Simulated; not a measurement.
Geometry (Å), basis def2-TZVPPD:
```xyz
2

Si     0.00000     0.00000    -0.57234
O      0.00000     0.00000     1.00159
```

Output of a run of the program:

```
Functional definition: HF
integrals: 0.02 GiB planned
205 factors; integrals over basis functions are off by at most 9.7e-1 eV
231 factors; integrals over basis functions are off by at most 5.7e-1 eV
mean field: 0.12 GiB planned
mean field evaluation 1: about -9899.2559 eV, gradient 1.1e1 eV
mean field evaluation 2: about -9899.9753 eV, gradient 7.5e0 eV
mean field evaluation 4: about -9900.2154 eV, gradient 9.9e-1 eV
mean field evaluation 8: about -9900.2380 eV, gradient 1.7e-4 eV
mean field evaluation 16: about -9900.2301 eV, gradient 7.5e-1 eV
mean field evaluation 32: about -9897.6903 eV, gradient 1.5e0 eV
mean field evaluation 64: about -9895.7729 eV, gradient 3.7e0 eV
mean field -9900.23795973 eV, -363.8270343978 hartree, gradient 2.7e-6 eV, S^2 0.773360; 11 other end points of the search recorded, 0 dependent functions left out
6 core orbitals not correlated
reference -9900.23795973 eV, -363.8270343978 hartree; 6, 5 occupied and 76, 77 virtual orbitals, 231 factors
second order -9.36524146 eV of doubles, -0.00000000 eV of singles
Total energy: -9909.60320119 eV, -364.1712006734 hartree
```

Q: Write an input that produces this run.

A: This is not unique; one that fits is 
Input:
```yaml
crystal:
  periodic: [false, false, false]
  atoms:
    - {symbol: Si, position_ang: [-0.00000000, -0.00000000, -0.57233761]}
    - {symbol: O, position_ang: [0.00000000, 0.00000000, 1.00159081]}
basis:
  gaussian:
    orbitals: def2-TZVPPD.json
    fitting: {mean_field: def2-universal-jkfit, correlation: def2-TZVPPD-RIFIT.json}
total_charge: -1
magnetization: {spin_polarized: true, initial_magnetization: 1}
correlation: {method: mp2, electrons: outside_noble_gas}
```
A basis named .json is the Basis Set Exchange file of that set.

This state (charge -1, doublet) is run at the relaxed geometry of the species with charge 0 and multiplicity 3.
